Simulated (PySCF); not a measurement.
Gas-phase reaction: 2 CHCl → t-C2H2Cl2

Computed with PySCF (xtb for GFN2) and rigid-rotor harmonic-oscillator thermochemistry at 1 bar. † marks an energy on the PBE0/def2-TZVP geometry and frequencies; other levels use their own. CCSD(T) freezes the core. 6-31G* has spherical d functions here. All species are closed-shell singlets. CCSD(T) isn't extrapolated to the basis-set limit. Warning, large T1 diagnostic: CHCl (CCSD(T)/def2-SVP†).

LDA/def2-TZVP† gives ΔH°(298 K) = -730 kJ.

Task: What do HF/6-31G*, CCSD(T)/def2-SVP†, GFN2-xTB give?

Result: HF/6-31G*: -593 kJ; CCSD(T)/def2-SVP†: -649 kJ; GFN2-xTB: -643 kJ. For scale, ΔH°(298 K) is -730 kJ at this level, -634 kJ at ωB97M-V/def2-TZVP†, and runs from -730 to -570 kJ over the 20 levels computed.
